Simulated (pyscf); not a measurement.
5 gas-phase steps of one pattern: 1,1-elimination on the singlet surface, H–Si/Ge/Sn, H–Si/Ge/Sn broken and H–H formed. PySCF, gas phase, ωB97X-D3(BJ)/def2-SVP geometries. Electronic energies in kJ/mol, from the reactant's lowest minimum found; ΔE‡ and ΔE at ωB97M-D3(BJ)/def2-TZVP. Rows were drawn at random from the steps of this pattern with a verified saddle, stable references and no exit in the data more than 5 kcal/mol lower.

```
row                                                                                     step      ΔE    ΔE‡
---  ---------------------------------------------------------------------------------------  ------  -----
1    HO–GeH₃ (SMILES [OH][GeH3]) → HO–GeH: (SMILES [OH][GeH]) [singlet] + H₂ (SMILES [H][H])  +107.6  251.2
2        F–GeH₃ (SMILES [F][GeH3]) → F–GeH: (SMILES [F][GeH]) [singlet] + H₂ (SMILES [H][H])  +122.3      ?
3    Cl–GeH₃ (SMILES [Cl][GeH3]) → Cl–GeH: (SMILES [Cl][GeH]) [singlet] + H₂ (SMILES [H][H])  +123.3  248.8
4          HO–SiH₃ (SMILES O[SiH3]) → HO–SiH: (SMILES O[SiH]) [singlet] + H₂ (SMILES [H][H])  +193.2  279.9
5            F–SiH₃ (SMILES F[SiH3]) → F–SiH: (SMILES F[SiH]) [singlet] + H₂ (SMILES [H][H])  +212.1  289.9
```

### Question
Fit ΔE‡ = a + b·ΔE to the other rows and predict row 2.

### Answer
Over the 4 complete rows the means are +159.0 (ΔE) and 267.4 (ΔE‡); least squares gives b = 0.39 and a = 205.4 kJ/mol, with residuals of 3.2 kJ/mol (root mean square; largest 4.7, row 3). For row 2: 205.4 + 0.39 × (+122.3) = 253.1 kJ/mol. The computed barrier is 259.8 kJ/mol, 6.7 over the line. The slope mostly reflects the change from Ge to Si: the rows form two groups, and between the two Ge rows of the fit the barrier doesn't rise with ΔE. So it doesn't show how early or late the saddles are. Each barrier is that of the saddle found. Elements up to Kr have no core potential and no relativistic terms here.
